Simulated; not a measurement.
The input, for the program:

```yaml
crystal:
  periodic: [false, false, false]
  atoms:
    - {symbol: C, position_ang: [0.017315, 0.006369, -0.002456]}
    - {symbol: H, position_ang: [0.932372, 0.028768, 0.008817]}
    - {symbol: H, position_ang: [-0.623052, 0.910550, -0.001777]}
    - {symbol: H, position_ang: [-0.515648, -1.015207, 0.022227]}
basis:
  gaussian: {orbitals: def2-mTZVP}
magnetization: {spin_polarized: false, initial_magnetization: 1}
correlation: {active_space: {ras: {orbitals: [4, 1, 23], electrons: 6, max_holes: 2, max_particles: 2}, fixed_orbitals: true}}
scf: {lower_state_search: light}
```

```sh
$ dft run in.yaml --threads 1 --pin off --events-out ev --progress --plain --max-ram 2393MiB
```

Q: What does the program do with this input?

A: Stopped by an error. The input was made wrong on purpose (electron count of the space is wrong), so the run isn't a sound calculation of what was asked.
```
284 factors; integrals over basis functions are off by at most 1.3e-3 eV
mean field evaluation 1: about -1075.2062 eV, gradient 1.6e1 eV
mean field evaluation 2: about -1075.2071 eV, gradient 1.6e1 eV
mean field evaluation 4: about -1075.8705 eV, gradient 1.4e0 eV
mean field evaluation 8: about -1075.8765 eV, gradient 1.7e-4 eV
mean field -1075.87650310 eV, -39.5377322337 hartree, gradient 1.7e-6 eV, S^2 0.750000; 0 other end points of the search recorded, 0 dependent functions left out
reference -1075.87650310 eV, -39.5377322337 hartree; 5, 4 occupied and 23, 24 virtual orbitals, 284 factors
Error: 6 electrons in 28 orbitals form no window around the highest filled level of the reference
```

Cost: the run behind this (4 atoms in its input) lasted 0.09 s of wall time on one thread of Arm Neoverse V1. The host was shared with other jobs. The program was a development build.
